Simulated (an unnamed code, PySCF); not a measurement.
Wanted: the gas-phase enthalpy of formation of COC(C)C at 298 K. Reaction (SMILES): COC(C)C + 2 C (CH4) + O (H2O) -> 2 CC (C2H6) [ethane] + 2 CO (CH4O); bond separation energy.

Each molecule is optimised on its own at B3LYP-D3(BJ)/def2-TZVP (unnamed code), one conformer each, not searched for the lowest. Valence correlation only, unless marked. Open shells are spin-unrestricted. Spin-orbit coupling is left out. No relativistic terms. CBS marks a two-point X^-3 extrapolation of the correlation energy; Hartree-Fock from the larger set. [CCSD(T)-MP2]/basis is that difference in the basis named. Thermal terms are rigid-rotor harmonic-oscillator values from B3LYP-D3(BJ) frequencies (PySCF) at 298.15 K and 1 atm. 1 Eh = 627.5095 kcal/mol. PBE is always shown; the other two functionals were drawn at random. The atomisation route leaves out scalar relativity and anharmonic zero-point terms, the atoms' spin-orbit terms, and in the frozen-core level the core correlation. Atomic data: G2/97 table in ASE.

Tabulated enthalpies of formation of the partners: C (CH4) -17.8 kcal/mol, ATcT 1.112; CC (C2H6) -20.0 kcal/mol, ATcT 1.112; CO (CH4O) -48.0 kcal/mol, ATcT 1.112; O (H2O) -57.8 kcal/mol, ATcT 1.112. G2/97 and CRC values are older and not checked against later work.

```json
[
 {"level": "PBE/def2-TZVPD (unnamed code)", "computed ΔH of the reaction (kcal/mol)": "13.7", "ΔHf by atomisation and measured atoms (kcal/mol)": "-76.7"},
 {"level": "r2SCAN-D4/def2-TZVPD (unnamed code + dftd4)", "computed ΔH of the reaction (kcal/mol)": "16.8", "ΔHf by atomisation and measured atoms (kcal/mol)": "-59.4"},
 {"level": "PBE0-D4/def2-TZVPD (unnamed code + dftd4)", "computed ΔH of the reaction (kcal/mol)": "15.2", "ΔHf by atomisation and measured atoms (kcal/mol)": "-63.2"},
 {"level": "RI-MP2/CBS(cc-pVTZ,cc-pVQZ)+[CCSD(T)-MP2]/cc-pVTZ (unnamed code)", "computed ΔH of the reaction (kcal/mol)": "16.9", "ΔHf by atomisation and measured atoms (kcal/mol)": "-59.9"}
]
```

Q: Derive ΔHf from the reaction at each level, and compare how far the levels part by the two routes.

A: 
The partners sum to -42.6 kcal/mol (products minus other reactants), so ΔHf = (-42.6 - ΔH):
- PBE/def2-TZVPD: -56.3; errors +3.9 by the reaction, -16.5 by atomisation
- r2SCAN-D4/def2-TZVPD: -59.4; errors +0.8 by the reaction, +0.8 by atomisation
- PBE0-D4/def2-TZVPD: -57.8; errors +2.4 by the reaction, -3.0 by atomisation
- RI-MP2/CBS(cc-pVTZ,cc-pVQZ)+[CCSD(T)-MP2]/cc-pVTZ: -59.5; errors +0.7 by the reaction, +0.3 by atomisation
All levels span 3.2 kcal/mol by the reaction and 17.3 by atomisation; without PBE they span 1.7 and 3.8. The errors are against the measured -60.2 kcal/mol (CRC Handbook).
